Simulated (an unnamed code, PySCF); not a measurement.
Wanted: the gas-phase enthalpy of formation of C=CCO at 298 K. Reaction (SMILES): C=CCO + 2 C (CH4) → C=C (C2H4) [ethene] + CC (C2H6) [ethane] + CO (CH4O); bond separation energy.

Geometries: B3LYP-D3(BJ)/def2-TZVP minima from the unnamed code, one conformer each, not searched for the lowest. Correlated levels leave the core frozen unless marked. Open shells are spin-unrestricted. No spin-orbit coupling. Non-relativistic. CBS(X,Y): correlation extrapolated as X^-3; Hartree-Fock from the larger set. The bracket is a focal-point correction in the basis named. Thermal terms are rigid-rotor harmonic-oscillator values from B3LYP-D3(BJ) frequencies (PySCF) at 298.15 K and 1 atm. 1 Eh = 627.5095 kcal/mol. PBE is always shown; the other two functionals were drawn at random. The atomisation route leaves out scalar relativity and anharmonic zero-point terms, the atoms' spin-orbit terms, and in the frozen-core level the core correlation. Atomic data: G2/97 table in ASE.

Tabulated enthalpies of formation of the partners: C (CH4) -17.8 kcal/mol, ATcT 1.112; C=C (C2H4) 12.6 kcal/mol, ATcT 1.112; CC (C2H6) -20.0 kcal/mol, ATcT 1.112; CO (CH4O) -48.0 kcal/mol, ATcT 1.112. G2/97 and CRC values are older and not checked against later work.

```tsv
level	computed ΔH of the reaction (kcal/mol)	ΔHf by atomisation and measured atoms (kcal/mol)
PBE/def2-TZVPD (unnamed code)	10.2	-48.4
B3LYP-D3(BJ)/def2-TZVPD (unnamed code + dftd3)	10.0	-29.5
PBE0-D4/def2-TZVPD (unnamed code + dftd4)	10.2	-32.4
RI-MP2/CBS(cc-pVTZ,cc-pVQZ)+[CCSD(T)-MP2]/cc-pVTZ (unnamed code)	10.1	-29.6
```

### Question
Derive ΔHf from the reaction at each level, and compare how far the levels part by the two routes.

### Answer

The partners sum to -19.8 kcal/mol (products minus other reactants), so ΔHf = (-19.8 - ΔH):
- PBE/def2-TZVPD: -30.0; errors -0.2 by the reaction, -18.6 by atomisation
- B3LYP-D3(BJ)/def2-TZVPD: -29.8; errors +0.0 by the reaction, +0.3 by atomisation
- PBE0-D4/def2-TZVPD: -30.0; errors -0.2 by the reaction, -2.6 by atomisation
- RI-MP2/CBS(cc-pVTZ,cc-pVQZ)+[CCSD(T)-MP2]/cc-pVTZ: -29.9; errors -0.1 by the reaction, +0.2 by atomisation
All levels span 0.2 kcal/mol by the reaction and 18.9 by atomisation; without PBE they span 0.2 and 2.9. The errors are against the measured -29.8 kcal/mol (CRC Handbook).
